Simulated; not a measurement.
We consider SnSe (Pnma, No. 62), described by PBE-D3(BJ) (plane waves, PAW).

Q: Estimate the interlayer binding energy, layer repeat distance and gap between the layers that the calculation returns.

A: 
- interlayer binding energy: 37.5 meV/Å²
- layer repeat distance: 5.742 Å
- gap between the layers: 2.704 Å

Note: a distance lies near a switch of the dispersion term, which can move the cell.

Spin–orbit coupling is not included.

Static lattice: no zero-point or thermal effects.

The program is a first-principles code.
